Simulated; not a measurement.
Reactions of C3H3ClO, SMILES `CC(Cl)=C=O`.

Isolated molecules relaxed with PBE0-D4/def2-TZVP; ΔE leaves out vibrations. CCSD(T)/CBS is the MP2 limit (def2-TZVPP, def2-QZVPP) plus CCSD(T) − MP2 in def2-TZVPP, frozen cores. This one scheme is used for every species, atoms too. Functionals use def2-TZVPP. Open shells (•) are unrestricted, without spin–orbit coupling. Spin–orbit coupling would lower the free atoms: a little for C, Cl, O. Each species was taken in one conformer, which may not be the lowest.

| reaction | B97M-V (kJ/mol) | ωB97M-V (kJ/mol) | MP2/CBS(def2) (kJ/mol) | CCSD(T)/CBS(def2) (kJ/mol) |
| --- | --- | --- | --- | --- |
| `CC(Cl)=C=O` → `ClC1=CCO1` | 87 | 83 | 79 | 79 |
| `CC(Cl)=C=O` → 3 C• + Cl• + 3 H• + O• | 3368 | 3362 | 3452 | 3334 |
| `CC(Cl)=C=O` + H₂O → `O=C=C(O)Cl` + CH₄ | 57 | 63 | 82 | 73 |
| `CC(Cl)=C=O` + H₂ → `CC=C=O` + HCl | -107 | -104 | -99 | -104 |
| `CC(Cl)=C=O` + NH₃ → `CC(N)=C=O` + HCl | 2 | 1 | 7 | 2 |

Largest T1 diagnostic: 0.015, for `O=C=C(O)Cl`.

Wall times of runs on species here: PBE0-D4/def2-TZVP vibrational analysis (10 runs), 0.15 s to 7.9 min each. They ran on 2 threads of various AMD EPYC, Arm Neoverse and Intel Xeon processors (where recorded). Some shared hosts; development build.
